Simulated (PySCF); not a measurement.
Spin–spin coupling constants

Molfile (atoms numbered from 1):
```
C5H13N
     RDKit          3D

 19 18  0  0  0  0  0  0  0  0999 V2000
   -2.9743    0.7482   -0.1797 C   0  0  0  0  0  0  0  0  0  0  0  0
   -1.5523    0.5629   -0.6845 C   0  0  0  0  0  0  0  0  0  0  0  0
   -0.5887    0.0859    0.3920 C   0  0  0  0  0  0  0  0  0  0  0  0
    0.8285   -0.1274   -0.1105 C   0  0  0  0  0  0  0  0  0  0  0  0
    1.7211   -0.5146    0.9538 N   0  0  0  0  0  0  0  0  0  0  0  0
    3.0803   -0.7335    0.5339 C   0  0  0  0  0  0  0  0  0  0  0  0
   -3.6466    1.1017   -0.9762 H   0  0  0  0  0  0  0  0  0  0  0  0
   -3.0136    1.4833    0.6402 H   0  0  0  0  0  0  0  0  0  0  0  0
   -3.3868   -0.1973    0.2083 H   0  0  0  0  0  0  0  0  0  0  0  0
   -1.1817    1.5147   -1.1050 H   0  0  0  0  0  0  0  0  0  0  0  0
   -1.5474   -0.1555   -1.5234 H   0  0  0  0  0  0  0  0  0  0  0  0
   -0.9664   -0.8604    0.8236 H   0  0  0  0  0  0  0  0  0  0  0  0
   -0.5580    0.8084    1.2253 H   0  0  0  0  0  0  0  0  0  0  0  0
    0.8128   -0.8583   -0.9543 H   0  0  0  0  0  0  0  0  0  0  0  0
    1.2044    0.8164   -0.5474 H   0  0  0  0  0  0  0  0  0  0  0  0
    1.3589   -1.3421    1.4221 H   0  0  0  0  0  0  0  0  0  0  0  0
    3.5130    0.2096    0.1597 H   0  0  0  0  0  0  0  0  0  0  0  0
    3.2010   -1.4866   -0.2773 H   0  0  0  0  0  0  0  0  0  0  0  0
    3.6958   -1.0554    1.3876 H   0  0  0  0  0  0  0  0  0  0  0  0
  1  2  1  0
  2  3  1  0
  3  4  1  0
  4  5  1  0
  5  6  1  0
  1  7  1  0
  1  8  1  0
  1  9  1  0
  2 10  1  0
  2 11  1  0
  3 12  1  0
  3 13  1  0
  4 14  1  0
  4 15  1  0
  5 16  1  0
  6 17  1  0
  6 18  1  0
  6 19  1  0
M  END
```

Indirect spin–spin couplings were computed at B3LYP/pcJ-1 (spin–dipole term only in couplings to heteroatoms) (PySCF) on a PBE0-D3(BJ)/def2-SVP structure, for the isolated molecule, without vibrational or relativistic corrections. Couplings are averaged over pairs made equivalent by symmetry, fast rotation or ring inversion, so a value needn't be that of the named pair in this geometry, while other rotamers aren't included; one pair stands for each set, and the list holds a selection of those of at least 0.8 Hz over up to four bonds.

Isotopes: ¹³C, ¹H, ¹⁵N.

| pair | bonds | J (Hz) |
| --- | --- | --- |
| C1, C2 | 1 | 37.5 |
| C1, H7 | 1 | 131.5 |
| C2, C3 | 1 | ? |
| C2, H10 | 1 | 129.3 |
| C3, C4 | 1 | 39.4 |
| C3, H12 | 1 | ? |
| C4, N5 | 1 | -5.6 |
| C4, H14 | 1 | ? |
| N5, C6 | 1 | ? |
| N5, H16 | 1 | -69.7 |
| C6, H17 | 1 | 137.0 |
| C2, C4 | 2 | 1.6 |
| C2, H12 | 2 | -3.7 |
| C3, N5 | 2 | -3.4 |
| C3, H10 | 2 | -3.6 |
| H10, H11 | 2 | -14.6 |
| H14, H15 | 2 | -11.8 |
| C2, N5 | 3 | -3.3 |
| C2, H14 | 3 | ? |
| C3, C6 | 3 | 6.4 |
| C3, H7 | 3 | ? |
| C4, H17 | 3 | 6.2 |
| C6, H14 | 3 | ? |
| H10, H13 | 3 | 4.3 |
| H12, H15 | 3 | ? |
| H16, H17 | 3 | 7.2 |

Problem. Estimate the withheld couplings, with signs.

Solution. 
- ¹J(C2,C3) = 37.0 Hz (bond length 1.521 Å)
- ¹J(C3,H12) = 129.9 Hz (bond length 1.107 Å, sp3 carbon)
- ¹J(C4,H14) = 134.1 Hz (mean over equivalent pairs that range from 130.5 to 137.7 Hz in this conformer)
- ¹J(N5,C6) = -5.5 Hz (bond length 1.439 Å)
- ³J(C2,H14) = 2.0 Hz (dihedral angle 57°)
- ³J(C3,H7) = 5.8 Hz (mean over equivalent pairs that range from 2.7 to 12.1 Hz in this conformer)
- ³J(C6,H14) = 2.5 Hz (mean over equivalent pairs that range from 1.7 to 3.3 Hz in this conformer)
- ³J(H12,H15) = 13.9 Hz (dihedral angle 180°)

Run time: the B3LYP/pcJ-1 indirect spin-spin coupling run behind this (19 atoms in its input) needed 72 s of wall time on one thread of Arm Neoverse V1, with a peak memory of 1.2 GiB. The host was shared, so the time is rough.
